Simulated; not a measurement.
Species: C$_{4}$H$_{6}$, SMILES `C=C1CC1` (charge 0, multiplicity 1).

Problem. Give a relaxed geometry from CAM-B3LYP-D3(BJ)/def2-TZVP run with an electronic-structure code.

Solution. the end point of this relaxation (outside a Z-matrix the atoms follow the SMILES, hydrogens last).
Cartesian coordinates (Å) in one orientation:
```xyz
10

C      1.625    -0.113     0.369
C      0.350    -0.024     0.080
C     -0.797     0.821    -0.229
C     -0.919    -0.701    -0.160
H      2.098    -1.073     0.535
H      2.246     0.770     0.452
H     -1.247     1.399     0.569
H     -0.852     1.287    -1.205
H     -1.054    -1.238    -1.091
H     -1.449    -1.126     0.683
```
